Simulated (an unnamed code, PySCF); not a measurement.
Pair of molecules: H2S (SMILES S) (first 3 atoms) with H2S (SMILES S); geometry from B3LYP-D3(BJ)/def2-TZVP.
(charge 0, multiplicity 1):
```xyz
6

S     -0.5316    -0.1702    -0.0467
H      0.1357     0.9816    -0.2242
H      0.5117    -0.9104    -0.4554
S      1.0880    -0.4454     3.6556
H      0.4341    -0.3537     2.4810
H      0.0074    -0.9232     4.2928
```

Counterpoise-corrected where a basis set is named; no monomer relaxation.

Programs: unnamed code (Gaussian basis) for Hartree–Fock, density functionals and correlated methods; PySCF for the dispersion terms. Each number belongs to the level named beside it.

Task: One of these levels gives -1.83 kcal/mol for the interaction energy. Which one is it?
(A) BHLYP/def2-TZVPPD
(B) PBE0/def2-TZVPPD
(C) r2SCAN-D3(BJ)/def2-TZVPPD

Result: C, r2SCAN-D3(BJ)/def2-TZVPPD. The others give -1.44 (PBE0/def2-TZVPPD), -0.82 (BHLYP/def2-TZVPPD)

The unnamed code is a program for electronic structure.
